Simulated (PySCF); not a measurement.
Isomers of C3H4F2S.

All values: PBE0/pcSseg-1 (PySCF) at PBE0-D3(BJ)/def2-SVP geometries, gas phase, one conformer each.

Question: Rank by the lowest Hirshfeld charge on any atom, highest value first.
A. `[CH2:1]=[C:2]([F:3])[S:4][CH2:5][F:6]` with C1–C2–S4–C5 -25°, C2–S4–C5–F6 76°
B. `[F:1][CH2:2][C:3](=[S:4])[CH2:5][F:6]` with F1–C2–C3–S4 -140°, C2–C3–C5–F6 40°
C. `[CH3:1][C:2](=[S:3])[CH:4]([F:5])[F:6]` with C1–C2–C4–F5 -58°

Answer: B (-0.106 e), C (-0.122 e), A (-0.144 e).

Question: Rank by dipole moment, lowest first.
A. `[F:1][CH2:2][C:3](=[S:4])[CH2:5][F:6]` with F1–C2–C3–S4 -140°, C2–C3–C5–F6 40°
B. `[CH2:1]=[C:2]([F:3])[S:4][CH2:5][F:6]` with C1–C2–S4–C5 -25°, C2–S4–C5–F6 76°
C. `[CH3:1][C:2](=[S:3])[CH:4]([F:5])[F:6]` with C1–C2–C4–F5 -58°
D. `F[C@@H]1C[C@H](F)S1`

Answer: A (0.47 D), C (0.85 D), B (1.88 D), D (2.92 D).

Question: Rank by HOMO–LUMO gap, lowest first.
A. `[F:1][CH2:2][C:3](=[S:4])[CH2:5][F:6]` with F1–C2–C3–S4 -140°, C2–C3–C5–F6 40°
B. `F[C@@H]1C[C@H](F)S1`
C. `[F:1][C:2]1([F:3])[CH2:4][S:5][CH2:6]1` with F1–C2–C4–S5 -130°, C2–C4–S5–C6 8°, C4–S5–C6–C2 -8°, F1–C2–C6–S5 130°

Answer: A (4.27 eV), C (6.94 eV), B (7.16 eV).

All values together:

```
             SMILES  μ (D)  HOMO (eV)  LUMO (eV)  lowest IAO charge (e)  highest IAO charge (e)  lowest Hirshfeld charge (e)  highest Hirshfeld charge (e)
          FCC(=S)CF   0.47      -7.09      -2.82             -0.312 (F)              +0.168 (H)                   -0.106 (F)                    +0.057 (H)
F[C@@H]1C[C@H](F)S1   2.92      -7.51      -0.34             -0.307 (C)              +0.180 (H)                   -0.110 (F)                    +0.061 (C)
          C=C(F)SCF   1.88      -7.08      -0.13             -0.401 (C)              +0.179 (C)                   -0.144 (C)                    +0.063 (C)
         FC1(F)CSC1   0.54      -6.95      -0.02             -0.370 (C)              +0.582 (C)                   -0.100 (F)                    +0.184 (C)
        CC(=S)C(F)F   0.85      -7.05      -2.74             -0.435 (C)              +0.433 (C)                   -0.122 (C)                    +0.140 (C)
```

Conformers: `[F:1][CH2:2][C:3](=[S:4])[CH2:5][F:6]` with F1–C2–C3–S4 -140°, C2–C3–C5–F6 40°; `[CH2:1]=[C:2]([F:3])[S:4][CH2:5][F:6]` with C1–C2–S4–C5 -25°, C2–S4–C5–F6 76°; `[F:1][C:2]1([F:3])[CH2:4][S:5][CH2:6]1` with F1–C2–C4–S5 -130°, C2–C4–S5–C6 8°, C4–S5–C6–C2 -8°, F1–C2–C6–S5 130°; `[CH3:1][C:2](=[S:3])[CH:4]([F:5])[F:6]` with C1–C2–C4–F5 -58°.

Timing: 5 timed runs behind this (PBE0/pcSseg-1 NMR shielding; inputs of 10 atoms) took 8.3 to 11 s of wall time each (median 10 s), on one thread (processor not recorded).
